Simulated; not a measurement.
Input:

Input:
```yaml
crystal:
  periodic: [false, false, false]
  atoms:
    - {symbol: C, position_ang: [-0.24570532, -0.43765015, 0.07422028]}
    - {symbol: C, position_ang: [1.23685381, -0.07092039, 0.08531706]}
    - {symbol: C, position_ang: [-1.07256747, 0.84740609, 0.17557619]}
    - {symbol: H, position_ang: [-0.45870509, -1.07251899, 0.94672074]}
    - {symbol: H, position_ang: [-0.44214389, -1.06242209, -0.82389340]}
    - {symbol: H, position_ang: [1.87119930, -0.96198415, 0.08870920]}
    - {symbol: Cl, position_ang: [-2.85637018, 0.25714178, 0.08717842]}
    - {symbol: H, position_ang: [1.48556333, 0.52475058, -0.79363793]}
    - {symbol: H, position_ang: [1.46372480, 0.52515280, 0.96841155]}
    - {symbol: H, position_ang: [-0.98535779, 1.35286616, -0.82726441]}
basis:
  gaussian:
    orbitals: def2-TZVP
hamiltonian:
  xc: b3lyp
  dispersion: d3bj
total_charge: -1
relax: {f_tol: 0.002, max_steps: 150}
```

### Question
Which total energy does the run end on?

### Answer
-578.17976 Eh (B3LYP-D3(BJ)/def2-TZVP). The basis has 166 functions. The run takes roughly 90 core-seconds.

It need not be the lowest isomer of its formula. Whether it binds its extra electron was not tested at this geometry.
